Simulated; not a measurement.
Antifluorite Na2Se was calculated with r²SCAN+SOC (PAW).

Settings: plane-wave cutoff 560 eV, 8×8×8 k mesh, Fermi–Dirac smearing 0.01 eV, PAW data made under PBE.

Cell (measured lattice):

```yaml
crystal:
  lattice:
    - [0.00000, 3.41160, 3.41160]
    - [3.41160, 0.00000, 3.41160]
    - [3.41160, 3.41160, 0.00000]
  atoms:
    - { symbol: Na, position: [0.25000, 0.25000, 0.25000] }
    - { symbol: Na, position: [0.75000, 0.75000, 0.75000] }
    - { symbol: Se, position: [0.00000, 0.00000, 0.00000] }
```

Question: Predict the band gap.

Answer: 
- band gap = 2.50 eV (direct)

Note: cell and atoms aren't relaxed at this level (pressure -0.4 GPa).

The computed numbers hold no vibrational or temperature effects.

The program is an electronic-structure code.
